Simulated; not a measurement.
# Ligand exchange: SiH2(SiH3)F + C4H7F → SiH3(SiH3) + C4H6F2

Species: SiH2(SiH3)F, singlet; C4H7F `C/C=C(/C)F`, singlet; SiH3(SiH3) (disilane), singlet; C4H6F2 `C/C=C(\F)CF`, singlet. The partners trade F for H: Si–F and C–H bonds give way to Si–H and C–F.

Shapes, held fixed at every level: PBE0-D4/def2-TZVP. Flexible molecules stand in one conformer, not always the lowest. Programs: an electronic-structure code. The zero-point and thermal change to 298 K, harmonic and unscaled (PBE0-D4/def2-TZVP), is -6.2 kJ/mol.

```csv
level,kind,ΔH(298 K) (kJ/mol),less CCSD(T)/CBS estimate,core time (sum over the molecules)
B3LYP-D4/def2-TZVPP,global hybrid,+202.7,-8.1,48 s
PBE0-D4/def2-TZVPP,global hybrid,+197.5,-13.3,31 s
MP2/def2-SVP,perturbation theory,+190.0,-20.8,–
CCSD(T)/def2-SVP,coupled cluster or CI,+177.7,-33.1,79 s
CCSD/def2-SVP,coupled cluster or CI,+179.0,-31.8,–
CCSD(T)/def2-TZVPP,coupled cluster or CI,+204.2,-6.6,37 min
CCSD(T)/CBS estimate,coupled cluster or CI,+210.8,0.0,41 min
```

The highest level, CCSD(T)/CBS estimate, gives ΔH(298 K) = +210.8 kJ/mol; the levels span +177.7 to +210.8. The column of differences is taken from that level and isn't an error. No measured value is set beside it here. The CBS estimate extrapolates MP2 from def2-TZVPP and def2-QZVPP and adds CCSD(T) − MP2 in the triple-zeta set, cores frozen. CCSD(T)/CBS estimate lies outside the range of all other levels here, so it shouldn't be taken on trust. Core time is wall time times threads, on shared x86 and Arm servers, and rough.

Run times: 20 of the runs behind this (inputs of 8 to 12 atoms) took 0.6 s to 8.4 min of wall time each (median 5.7 s), on 2 to 4 threads of Intel Xeon 6975P-C (where recorded). Among them: PBE0-D4/def2-TZVPP single point (4 runs), 1.2 to 4.9 s each; PBE0-D4/def2-TZVP vibrational analysis (4 runs), 20 s to 4.8 min each. Each time covers all that its run computed. Some hosts were shared with other jobs. The program was a development build.
